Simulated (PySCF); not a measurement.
Homolysis of single bonds, series SiF3-X. Isolated molecules, 0 K electronic values unless said otherwise. One relaxed conformer stands for each flexible species; it need not be the lowest. Strings in code marks are SMILES.

Computed with PBE-D3(BJ)/def2-TZVP // r2SCAN-D4/def2-TZVP in PySCF 2.14.0. 

```
species                               dipole moment (D)
------------------------------------  -----------------
whole molecule (`C[Si](F)(F)F`)                    2.31
radical fragment (`F[Si](F)Br`)                    0.87
radical fragment (`[OH]`)                          1.73
whole molecule (`F[Si](F)(F)[SiH3]`)               1.93
whole molecule (`B[Si](F)(F)F`)                    1.92
radical fragment (`[GeH3][Si](F)F`)                1.52
whole molecule (`[SeH][Si](F)(F)F`)                1.50
radical fragment (`F[Si](F)[AlH2]`)                   –
```
